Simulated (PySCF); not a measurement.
Isomers of C6H7N.

All values: CAM-B3LYP/def2-SVPD (PySCF) at PBE0-D3(BJ)/def2-SVP geometries, gas phase, one conformer each. Core orbitals are frozen in the response; Δα² is half the sum of the squared differences of the principal polarisabilities.

(1) Rank by HOMO energy, highest first.
A. `c1(C)ccncc1`
B. `Nc1ccccc1`
C. `CC1=CC=CN=C1`

(2) Rank by vertical ionisation energy (ΔSCF), lowest first.
A. `Cc1ccncc1`
B. `c1(N)ccccc1`
C. `Cc1cccnc1`

(3) Rank by HOMO–LUMO gap, lowest first.
A. `Cc1ccncc1`
B. `CC1=CC=CC=N1`
C. `Nc1ccccc1`
D. `N#CC=C1CCC1`

Results:

(1) B (-7.13 eV), C (-8.55 eV), A (-8.77 eV).

(2) B (7.87 eV), C (9.31 eV), A (9.45 eV).

(3) C (8.08 eV), D (8.61 eV), B (8.91 eV), A (9.14 eV).

All values together:

| SMILES | μ (D) | HOMO (eV) | LUMO (eV) | α (Å³) | Δα (Å³) | ΔSCF removal energy (eV) |
| --- | --- | --- | --- | --- | --- | --- |
| Cc1ccncc1 | 2.81 | -8.77 | 0.36 | 11.08 | 6.02 | 9.45 |
| Cc1cccnc1 | 2.53 | -8.55 | 0.29 | 11.11 | 6.34 | 9.31 |
| N#CC=C1CCC1 | 5.01 | -8.87 | -0.26 | 11.14 | 6.83 | – |
| Nc1ccccc1 | 1.65 | -7.13 | 0.95 | 11.64 | 7.20 | 7.87 |
| Cc1ccccn1 | 1.99 | -8.54 | 0.37 | 11.15 | 6.32 | 9.29 |

A dash marks a removal energy that wasn't run or isn't settled.

Time and hardware: 5 timed runs behind this (TDDFT CAM-B3LYP/def2-SVPD; inputs of 14 atoms) needed 52 s to 2.5 min of wall time each (median 2.2 min), on one thread of Arm Neoverse N1 or Arm Neoverse V1 (where recorded). Some hosts were shared, so the times are rough.
